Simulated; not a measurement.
Input file:

```yaml
crystal:
  periodic: [false, false, false]
  atoms:
    - {symbol: W, position_ang: [0.000000, -0.016260, 0.151778]}
    - {symbol: O, position_ang: [0.000000, 0.098866, -1.815880]}
    - {symbol: H, position_ang: [0.000000, 1.396412, 1.141010]}
basis:
  gaussian: {orbitals: def2-SVP}
total_charge: 1
magnetization: {spin_polarized: false, initial_magnetization: 4}
correlation: {method: fic_mrcisd_q, electrons: outside_noble_gas, active_space: {window: {electrons: 12, orbitals: 11}, shells: [{species: H, l: s, shell: 1}, {species: O, l: s, shell: 2}, {species: O, l: p, shell: 2}, {species: W, l: s, shell: 6}, {species: W, l: d, shell: 5}]}}
```

```sh
$ dft run in.yaml --threads 1 --pin off --events-out ev --progress --plain --max-ram 2393MiB
```

Q: Roughly how long does this take on 1 thread of Arm Neoverse V1, shared host, and how much host memory?

A: 24 s wall and 0.96 GiB.

```
919 factors; integrals over basis functions are off by at most 1.7e-7 eV
mean field evaluation 1: about -3824.8847 eV, gradient 8.3e1 eV
mean field evaluation 2: about -3824.9892 eV, gradient 8.3e1 eV
mean field evaluation 4: about -3835.0952 eV, gradient 5.3e1 eV
mean field evaluation 8: about -3843.6229 eV, gradient 1.5e0 eV
mean field evaluation 16: about -3843.7088 eV, gradient 2.7e0 eV
mean field evaluation 32: about -3845.5643 eV, gradient 1.1e1 eV
mean field evaluation 64: about -3846.9166 eV, gradient 6.9e-1 eV
mean field evaluation 96: about -3847.1792 eV, gradient 1.0e0 eV
mean field evaluation 128: about -3847.2065 eV, gradient 1.3e-1 eV
mean field evaluation 160: about -3847.2024 eV, gradient 4.3e-1 eV
mean field evaluation 192: about -3846.9272 eV, gradient 2.0e-6 eV
mean field evaluation 224: about -3846.8012 eV, gradient 9.5e-5 eV
mean field evaluation 256: about -3846.4199 eV, gradient 7.4e0 eV
mean field evaluation 288: about -3846.6211 eV, gradient 5.4e-1 eV
mean field evaluation 320: about -3843.6782 eV, gradient 1.1e0 eV
mean field evaluation 352: about -3843.6764 eV, gradient 3.0e-1 eV
mean field evaluation 384: about -3843.5931 eV, gradient 1.9e0 eV
mean field evaluation 416: about -3845.5586 eV, gradient 1.7e1 eV
mean field -3847.20671215 eV, -141.3822389411 hartree, gradient 5.4e-6 eV, S^2 6.000000; 20 other end points of the search recorded, 0 dependent functions left out
reference -3847.20671215 eV, -141.3822389411 hartree; 13, 9 occupied and 38, 42 virtual orbitals, 919 factors
state -3849.83144431 eV, -141.4786960687 hartree
contracted CI cycle   1: correlation 0.00000000 eV, 0.0000000000 hartree, residual 2.22e1 eV
contracted CI cycle   2: correlation -4.58068541 eV, -0.1683370840 hartree, residual 3.84e0 eV
contracted CI cycle   3: correlation -4.74669989 eV, -0.1744380037 hartree, residual 8.55e-1 eV
contracted CI cycle   4: correlation -4.75673788 eV, -0.1748068929 hartree, residual 2.74e-1 eV
contracted CI cycle   5: correlation -4.75772253 eV, -0.1748430782 hartree, residual 8.23e-2 eV
contracted CI cycle   6: correlation -4.75782022 eV, -0.1748466682 hartree, residual 2.80e-2 eV
contracted CI cycle   7: correlation -4.75783235 eV, -0.1748471138 hartree, residual 1.05e-2 eV
contracted CI cycle   8: correlation -4.75783405 eV, -0.1748471765 hartree, residual 4.26e-3 eV
contracted CI cycle   9: correlation -4.75783431 eV, -0.1748471859 hartree, residual 1.58e-3 eV
state -3849.83144431 eV, -141.4786960687 hartree; corrected -3854.87777763 eV, -141.6641453979 hartree
Total energy: -3854.87777763 eV, -141.6641453979 hartree
Checks for a lower state left out: starts, orbital_swaps
```

Natural occupations: 1.9982 1.9570 1.9442 1.9391 1.0064 1.0003 0.9999 0.9965 0.0597 0.0564 0.0423.
